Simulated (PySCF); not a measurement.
# One shape, several levels: singlet HSi+

Aim: a comparison of 3 runs (wB97X-V/def2-SVP, CCSDTQ/def2-SVP, QCISD(T)/def2-SVP) of singlet HSi+. 

Program for the calculation: PySCF 2.14.0.

## 1. Starting point

The species is HSi+ (2 atoms), typed as a singlet with charge +1. As SMILES of the parent species, `[SiH]`. The shape comes from GFN2-xTB, which is rough for such elements, and wasn't checked as a minimum. That shape belongs to the parent species and isn't relaxed for this state.

Bond lengths: Si1–H2 1.517 Å.

## 2. A single-point energy at wB97X-V/def2-SVP (run 1)

File run.py:

```python
from pyscf import gto, dft

system = gto.Mole()
system.atom = 'Si 0.000000 0.000000 0.000000; H 0.000000 0.000000 1.516560'
system.max_memory = 1860
system.basis = 'def2-svp'
system.charge = 1
system.verbose = 4
system.build()

mf = dft.RKS(system)
mf.xc = 'wb97x-v'
mf.grids.level = 5
mf.nlcgrids.level = 1
mf.conv_tol = 1e-10
mf.kernel()
if not mf.converged:
    mf = mf.newton().run(mf.mo_coeff, mf.mo_occ)

etot = mf.e_tot
print('E = %.10f Eh' % etot)
```

Command:

```
OMP_NUM_THREADS=1 python run.py
```

Output:

```text
PySCF version 2.14.0

[INPUT] num. atoms = 2
[INPUT] num. electrons = 14
[INPUT] charge = 1
[INPUT] spin (= nelec alpha-beta = 2S) = 0
[INPUT] symmetry False subgroup None
[INPUT] Mole.unit = angstrom
[INPUT] Symbol           X                Y                Z      unit          X                Y                Z       unit  Magmom
[INPUT]  1 Si     0.000000000000   0.000000000000   0.000000000000 AA    0.000000000000   0.000000000000   0.000000000000 Bohr   0.0
[INPUT]  2 H      0.000000000000   0.000000000000   1.516560000000 AA    0.000000000000   0.000000000000   2.865883051470 Bohr   0.0

nuclear repulsion = 4.88505628058237
number of shells = 11
number of NR pGTOs = 43
number of NR cGTOs = 23
basis = def2-svp
ecp = {}

[... 58 lines left out ...]
converged SCF energy = -289.546841020515
E = -289.5468410205 Eh
```

Wall time 3.9 s (1 thread of Arm Neoverse V1, shared host); peak memory 0.17 GiB.

## 3. A single-point energy at CCSDTQ/def2-SVP (run 2)

File calc.py:

```python
from pyscf import gto, scf, cc

mol = gto.Mole()
mol.atom = 'Si 0.000000 0.000000 0.000000; H 0.000000 0.000000 1.516560'
mol.verbose = 3
mol.charge = 1
mol.max_memory = 1860
mol.basis = 'def2-svp'
mol.build()

mf = scf.RHF(mol)
mf.conv_tol = 1e-10
mf.kernel()
if not mf.converged:
    mf = mf.newton().run(mf.mo_coeff, mf.mo_occ)

mycc = cc.CCSDTQ(mf, frozen=5)
mycc.kernel()
etot = mycc.e_tot
print(f'total energy: {etot:.8f} hartree')
```

Command:

```
OMP_NUM_THREADS=1 python calc.py
```

Output:

```text
converged SCF energy = -289.058799531926
_make_eris_incore_RCCSDTQ

WARN: A large `blksize` is being used, which may cause large memory consumption
      for storing contraction intermediates. If memory is sufficient, consider using
      `pyscf.cc.rccsdtq_highm.RCCSDTQ` instead.

RCCSDTQ converged
E(RCCSDTQ) = -289.1418674210411   E_corr = -0.08306788911509096
E_corr(same-spin) = -0.00368247604049481
E_corr(oppo-spin) = -0.0793854130745962
total energy: -289.14186742 hartree
```

Run time: 21 s. Hardware: 1 thread of Arm Neoverse V1, shared host; peak memory 0.19 GiB.

## 4. The energy at QCISD(T)/def2-SVP (run 3)

File calc.py:

```python
from pyscf import gto, scf, cc

molecule = gto.Mole()
molecule.atom = '''
Si       0.000000       0.000000       0.000000
H        0.000000       0.000000       1.516560
'''
molecule.max_memory = 1860
molecule.verbose = 3
molecule.charge = 1
molecule.basis = 'def2-svp'
molecule.build()

mf = scf.RHF(molecule)
mf.conv_tol = 1e-10
mf.kernel()
if not mf.converged:
    mf = mf.newton().run(mf.mo_coeff, mf.mo_occ)

mycc = cc.QCISD(mf, frozen=5)
mycc.kernel()
e_t = mycc.qcisd_t()
e_final = mycc.e_tot + e_t
print(f'total energy: {e_final:.8f} hartree')
```

Command:

```
OMP_NUM_THREADS=1 python calc.py
```

Output:

```text
converged SCF energy = -289.058799531926
E(QCISD) = -289.1403750291026  E_corr = -0.08157549717661843
QCISD(T) correction = -0.0011063022170874
total energy: -289.14148133 hartree
```

Run time: 0.72 s. Hardware: 1 thread of Arm Neoverse V1, shared host; peak memory 0.1 GiB.

## 5. All runs side by side

```
run              level  integration grid  nlc grid  frozen core orbitals  energy (Eh)  HOMO energy (eV)  LUMO energy (eV)  HOMO–LUMO gap (eV)  wall time
  1   wB97X-V/def2-SVP                 5         1                     –  -289.546841            -17.73             -8.24                9.49      3.9 s
  2    CCSDTQ/def2-SVP                 –         –                     5  -289.141867            -17.98             -6.98               11.00       21 s
  3  QCISD(T)/def2-SVP                 –         –                     5  -289.141481            -17.98             -6.98               11.00     0.72 s
```

## 6. What came out

| quantity | value |
| --- | --- |
| run 3: total energy | -289.14148 Eh |
| run 3: HOMO energy (Hartree–Fock orbitals) | -17.98 eV |
| run 3: LUMO energy (Hartree–Fock orbitals) | -6.98 eV |
| run 3: HOMO–LUMO gap (Hartree–Fock orbitals) | 11.00 eV |
| run 3: correlation energy (5 core orbitals frozen) | -82.7 mEh |
| run 3: (T) correction | -1.11 mEh |
| run 3: T1 diagnostic | 0.012 |

In words: All runs together took 25 s, the longest 21 s.
